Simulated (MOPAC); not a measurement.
# PM3 run of C4H4F2 (SMILES F/C=C\C=C/F)

Aim: the vertical ionisation energy of C4H4F2 at PM3, from 2 runs. 

Program for the calculation: MOPAC 23.2.5.

10 further runs of the same task are left out: 10 set aside as unsound or not needed.

## (1) Starting point

C4H4F2: 10 atoms, total charge 0, spin state singlet. As SMILES, `F/C=C\C=C/F`. The shape was relaxed beforehand at PM3. This is one conformer, not always the lowest.

Bond lengths: F1–C2 1.336 Å, C2–C3 1.343 Å, C3–C4 1.447 Å, C4–C5 1.343 Å, C5–F6 1.336 Å, C2–H7 1.093 Å, C3–H8 1.097 Å, C4–H9 1.097 Å, C5–H10 1.093 Å. Some angles: F1–C2–C3 123.1°, C2–C3–C4 123.7°, C3–C4–C5 123.7°, C4–C5–F6 123.1°, F1–C2–H7 111.8°, C3–C2–H7 125.1°, C2–C3–H8 118.4°, C4–C3–H8 118.0°, C3–C4–H9 118.0°, C5–C4–H9 118.4°.

## (2) Vibrational wavenumbers at PM3

Input file mol.mop:

```
PM3 THERMO(298,398,100) FORCE AUX(PRECISION=9) THREADS=1
C4H4F2 charge 0

F      1.976350 +1    -1.253719 +1     0.911984 +1
C      1.454402 +1    -0.042403 +1     1.122037 +1
C      0.355530 +1     0.402616 +1     0.490718 +1
C     -0.382195 +1    -0.375690 +1    -0.481448 +1
C     -1.477563 +1     0.071854 +1    -1.117072 +1
F     -1.994811 +1     1.286091 +1    -0.912334 +1
H      2.028798 +1     0.523952 +1     1.859542 +1
H     -0.005872 +1     1.411740 +1     0.722364 +1
H     -0.024093 +1    -1.386834 +1    -0.709317 +1
H     -2.052524 +1    -0.494435 +1    -1.854196 +1
```

Command:

```sh
$ mopac mol.mop
```

mol.out:

```text
MOPAC v23.2.5
PM3 CALCULATION RESULTS
[...]
           Empirical Formula: C4 H4 F2  =    10 atoms
      MOLECULAR POINT GROUP   :   C2h
[...]
 DIPOLE           X         Y         Z       TOTAL
 POINT-CHG.     0.000     0.000     0.007     0.007
 HYBRID         0.000     0.000     0.001     0.001
 SUM            0.000     0.000     0.007     0.007
          GRADIENT NORM =   0.04773
[...]
          ZERO POINT ENERGY      44.087 KCAL/MOL
[...]
 FREQUENCY            38.05         C  3 -- C  4         +23.3% (654.4%)      0.0%
[...]
 FREQUENCY           199.55         C  3 -- C  4         +17.5% (274.5%)      0.0%
[...]
 FREQUENCY          3028.42         C  5 -- H 10         +36.1% ( 61.2%)    100.0%
[...]
 FREQUENCY          3029.05         C  2 -- H  7         +40.4% ( 64.6%)     99.9%
[...]
 FREQUENCY          3048.96         C  4 -- H  9         +36.0% ( 61.0%)    100.0%
[...]
 FREQUENCY          3055.53         C  3 -- H  8         +40.4% ( 64.4%)    100.0%
[...]
   TEMP. (K)   PARTITION FUNCTION   H.O.F.    ENTHALPY  HEAT CAPACITY ENTROPY
                                   KCAL/MOL   CAL/MOLE    CAL/K/MOL  CAL/K/MOL
 298.00  VIB.     0.2180D+02                  1946.4377    13.7383    12.6558
         ROT.     0.7833D+05                   888.2803     2.9808    25.3740
         INT.     0.1707D+07                  2834.7180    16.7191    38.0298
         TRA.     0.8264D+27                  1480.4672     4.9680    39.4041
         TOT.                      -58.734    4315.1852    21.6871    77.4339
 298.00  VIB.     0.2180D+02                  1946.4377    13.7383    12.6558
         ROT.     0.7833D+05                   888.2803     2.9808    25.3740
[...]
           FORCE CONSTANT IN CARTESIAN COORDINATES (Millidynes/A)
    ATOM   CHEMICAL       X               Y               Z
   NUMBER   SYMBOL  FORCE CONSTANT  FORCE CONSTANT  FORCE CONSTANT
      1       F       10.258680        0.940026        0.296668
      2       C       14.113573       13.449872        2.007058
      3       C       11.543301       14.078178        2.142525
      4       C       11.543301       14.078178        2.142525
      5       C       14.113573       13.449872        2.007058
      6       F       10.258680        0.940026        0.296668
      7       H        1.218799        4.504786        0.310109
      8       H        5.065091        0.837461        0.341828
      9       H        5.065091        0.837461        0.341828
     10       H        1.218799        4.504786        0.310109
[...]
 * JOB ENDED NORMALLY *
[...]
```

It took 0.06 s on 1 thread of Intel Xeon 6975P-C (Granite Rapids), shared host.

## (3) The doublet cation: a single-point energy at PM3

mol.mop: that of step 2 with these lines changed.

```diff
@@ -1,3 +1,3 @@
-PM3 THERMO(298,398,100) FORCE AUX(PRECISION=9) THREADS=1
-C4H4F2 charge 0
+PM3 DOUBLET 1SCF DISP CHARGE=1 AUX(PRECISION=6) THREADS=1
+
```

Command:

```sh
$ mopac mol.mop
```

mol.out:

```text
MOPAC v23.2.5
PM3 CALCULATION RESULTS
[...]
           Empirical Formula: C4 H4 F2  =    10 atoms
      MOLECULAR POINT GROUP   :   C2h
[...]
     SCF FIELD WAS ACHIEVED
[...]
                              SUM =        154.04873 KCAL/MOL = FINAL HEAT OF FORMATION
          TOTAL ENERGY            =      -1405.88479 EV
          ELECTRONIC ENERGY       =      -4014.02489 EV
          CORE-CORE REPULSION     =       2608.14010 EV
          COSMO AREA              =        120.11 SQUARE ANGSTROMS
          COSMO VOLUME            =        105.11 CUBIC ANGSTROMS
          IONIZATION POTENTIAL    =         15.991589 EV
          ALPHA SOMO LUMO (EV)    =        -15.992 -6.961
          BETA  SOMO LUMO (EV)    =        -17.352 -8.957
          NO. OF ALPHA ELECTRONS  =         17
          NO. OF BETA  ELECTRONS  =         16
          MOLECULAR WEIGHT        =         90.0724         POINT GROUP:  C2h
[...]
                             CARTESIAN COORDINATES
   1    F        1.976350000    -1.253719000     0.911984000
   2    C        1.454402000    -0.042403000     1.122037000
   3    C        0.355530000     0.402616000     0.490718000
   4    C       -0.382195000    -0.375690000    -0.481448000
   5    C       -1.477563000     0.071854000    -1.117072000
   6    F       -1.994811000     1.286091000    -0.912334000
   7    H        2.028798000     0.523952000     1.859542000
   8    H       -0.005872000     1.411740000     0.722364000
   9    H       -0.024093000    -1.386834000    -0.709317000
  10    H       -2.052524000    -0.494435000    -1.854196000
           Empirical Formula: C4 H4 F2  =    10 atoms
[...]
              NET ATOMIC CHARGES AND DIPOLE CONTRIBUTIONS
  ATOM NO.   TYPE          CHARGE      No. of ELECS.   s-Pop       p-Pop
    1          F          -0.029037        7.0290     1.76755     5.26149
    2          C           0.293049        3.7070     1.19962     2.50733
    3          C          -0.074384        4.0744     1.19718     2.87720
    4          C          -0.074323        4.0743     1.19718     2.87714
    5          C           0.293003        3.7070     1.19963     2.50737
    6          F          -0.029050        7.0290     1.76755     5.26150
    7          H           0.149890        0.8501     0.85011
    8          H           0.160469        0.8395     0.83953
    9          H           0.160478        0.8395     0.83952
   10          H           0.149904        0.8501     0.85010
 DIPOLE           X         Y         Z       TOTAL
 POINT-CHG.    -0.007    -0.004     0.008     0.011
 HYBRID        -0.001    -0.000     0.001     0.001
 SUM           -0.008    -0.005     0.009     0.012
[...]
                    (S**2)  =    0.799459
[...]
 * JOB ENDED NORMALLY *
[...]
```

Run time: 0.04 s. Hardware: 1 thread of Intel Xeon 6975P-C (Granite Rapids), shared host.

## (4) Results

At PM3:

| quantity | value |
| --- | --- |
| run 2, PM3: heat of formation | -58.7 kcal/mol |
| run 2, PM3: lowest harmonic wavenumber | 38 cm⁻¹ |
| run 2, PM3: highest harmonic wavenumber | 3056 cm⁻¹ |
| run 2, PM3: zero-point energy | 184.5 kJ/mol |
| doublet cation: total energy | -51.66531 Eh |
| doublet cation: HOMO energy (over α and β) | -15.99 eV |
| doublet cation: LUMO energy (over α and β) | -8.96 eV |
| doublet cation: heat of formation | 154.0 kcal/mol |
| doublet cation: ⟨S²⟩ | 0.799 |
| vertical ionisation energy (to the doublet cation) | 9.227 eV |

Removing an electron at fixed nuclei costs 9.23 eV (213 kcal/mol). All 24 modes (run 2, PM3) are real, so the shape is a minimum at this level.
